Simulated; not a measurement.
`N=C=CN` + H₂O → `N=C=CO` + NH₃  (formal hydrolysis of a C–N bond)

Computed with an electronic-structure code on PBE0-D4/def2-TZVP structures; ΔE is electronic, products minus reactants. CCSD(T)/CBS adds triple-zeta CCSD(T) − MP2 to the extrapolated MP2 energy (def2 sets, frozen cores). This one scheme is used for every species. One conformer a species, not always the lowest.

```json
{"species": "`N=C=CN`", "HF/CBS(def2) energy (Eh)": "-186.98010"}
{"species": "H₂O", "HF/CBS(def2) energy (Eh)": "-76.06721"}
{"species": "`N=C=CO`", "HF/CBS(def2) energy (Eh)": "-206.81344"}
{"species": "NH₃", "HF/CBS(def2) energy (Eh)": "-56.22485"}
```

(1) Work out ΔE.

(2) What do rigid-rotor, harmonic-oscillator terms from PBE0-D4/def2-TZVP frequencies (298.15 K, 1 bar) make of the CCSD(T)/CBS value? (Best estimate.)

Largest T1 diagnostic among the species: 0.014.

Results:

(1) ΔE = (-206.81344) + (-56.22485) − (-186.98010) − (-76.06721) = 0.00902 Eh = +5.7 kcal/mol. CCSD(T)/CBS gives +6.5 kcal/mol.

(2) Computed: ΔZPE = +0.2 kcal/mol, ΔH = +6.7 kcal/mol, ΔS = 2 J/(mol·K), ΔG = +6.6 kcal/mol.

From BLYP to BHLYP (50 % exact exchange), in def2-TZVPP and without D4, ΔE moves by +1.3 kcal/mol. At CCSD(T), def2-SVP lies −1.6 kcal/mol from the extrapolated value and def2-TZVPP −0.6 kcal/mol. Leaving LDA and LC-ωPBE aside and taking each functional with its dispersion term where it has one, the values, not all of them listed here, spread over 1.8 kcal/mol, from B97M-V to PBE-QIDH.

Wall-clock times of runs on species here (3 to 8 atoms): PBE0-D4/def2-TZVPP single point (4 runs), 0.2 to 2.7 s each; LC-wPBE/def2-TZVPP single point (3 runs), 0.75 to 2.9 s each; PBE0-D4/def2-TZVP relaxation (4 runs), 0.8 to 39 s each; PBE0-D4/def2-TZVP vibrational analysis (4 runs), 0.8 to 94 s each. They ran on 2 threads of various AMD EPYC and Arm Neoverse processors (where recorded). Some hosts were shared, so the times are rough. The program was a development build.
